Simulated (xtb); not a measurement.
A geometry relaxed with GFN2-xTB in xtb 6.7.1, charge 0, multiplicity 2:

```xyz
2

O      0.4818     0.0000     0.0000
H     -0.4818     0.0000     0.0000
```

Problem. Write the SMILES and the bond lengths and angles.

Solution. `[OH]`
Bond lengths (Å): O1–H2 0.964.
